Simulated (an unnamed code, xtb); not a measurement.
PBE against CCSD(T) for BeCl2, multiplicity 1. Each level is taken at its own relaxed geometries (xtb for GFN1-xTB, GFN2-xTB; the unnamed code for the rest; where no basis is named, def2-TZVP; correlated levels with the program's default frozen cores; DFT functionals carry a dispersion term only where D3 is named; B3LYP without a tag has the VWN-RPA local term).

The structure compared is the lowest at CCSD(T) among those that both levels reach and that pass the checks made (modes over 15 cm⁻¹, clear bonding, no singlet with degenerate open orbitals and, where defined, T1 under 0.022 for singlets or 0.03 for open shells and <S²> within 0.1 of the pure value). Its geometry at PBE:

```xyz
3

Be     0.0000     0.0001     0.0000
Cl     1.2409     0.3764    -1.2619
Cl    -1.2409    -0.3764     1.2619
```
Charge 0, spin multiplicity 1.

```tsv
quantity	GFN1-xTB	GFN2-xTB	BLYP/6-31G*	B3LYP/6-31G*	PBE	MP2	CCSD(T)
mean Cl–Be bond (Å)	1.820	1.763	1.812	1.803	1.809	1.812	___
highest mode (cm⁻¹)	1060	1028	1113	1138	1112	1129	___
harmonic zero-point energy (kcal/mol)	2.56	2.61	2.80	2.86	2.81	2.85	___
```

**Question.** Estimate the withheld CCSD(T) values from the levels shown.

**Answer.** 
- mean Cl–Be bond (Å), CCSD(T): 1.814
- highest mode (cm⁻¹), CCSD(T): 1120
- harmonic zero-point energy (kcal/mol), CCSD(T): 2.83

PBE − CCSD(T): mean Cl–Be bond (Å) -0.005; highest mode (cm⁻¹) -7; harmonic zero-point energy (kcal/mol) -0.02.

The ab initio and DFT runs are restricted. CCSD(T) started from a stationary point reached with frozen-core MP2/def2-TZVP. Only some starts were tried; other isomers or loose complexes may lie lower. Modes are matched by rank, not by symmetry. 

CCSD(T) is a level with limits of its own, so these are differences from it and not errors. Differences are taken before rounding.
MP2, CCSD(T): Frozen core orbitals: 10, fewer than the noble-gas cores hold.
Bonds are judged by distance (1.2 times the sum of covalent radii, 1.32 for bridging hydrogen, 1.5 where pieces are held stiffly; atoms across a flat four-ring of two O, N, S or halogen bridges, and doubly bridged s-block atoms, are not joined).
